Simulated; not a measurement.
Reactions of `FC1(F)CO1`.

Gas-phase electronic energies from the program, PBE0-D4/def2-TZVP geometries. CCSD(T)/CBS adds triple-zeta CCSD(T) − MP2 to the extrapolated MP2 energy (def2 sets, frozen cores). Small cases extrapolate CCSD(T) itself. Open shells (•) are unrestricted, without spin–orbit coupling. Spin–orbit coupling would lower the free atoms: a little for C, F, O. Each species was taken in one conformer, which may not be the lowest.

**Question.** Order these by ΔE at CCSD(T)/CBS, lowest first. (An estimate is asked.)
A. `FC1(F)CO1` + CH₃OH → `COC1(F)CO1` + H–F
B. `FC1(F)CO1` + NH₃ → `NC1(F)CO1` + H–F
C. `FC1(F)CO1` + H₂S → `FC1(S)CO1` + H–F
D. `FC1(F)CO1` → 2 C• + 2 F• + 2 H• + O•
E. `FC1(F)CO1` → `F[C@@H]1O[C@H]1F`

**Answer.** A (-28.7 kJ/mol), B (-19.4 kJ/mol), C (-2.9 kJ/mol), E (+12.4 kJ/mol), D (+2841.1 kJ/mol).

Largest T1 diagnostic: 0.013, for `F[C@@H]1O[C@H]1F`.

Extrapolated directly: `FC1(F)CO1` + NH₃ → `NC1(F)CO1` + H–F; `FC1(F)CO1` → 2 C• + 2 F• + 2 H• + O•.

Wall-clock times of runs on species here: PBE0-D4/def2-TZVP vibrational analysis (6 runs), 1.2 s to 2.3 min each. They ran on 2 to 4 threads of various AMD EPYC, Arm Neoverse and Intel Xeon processors (where recorded). Some shared hosts; development build.
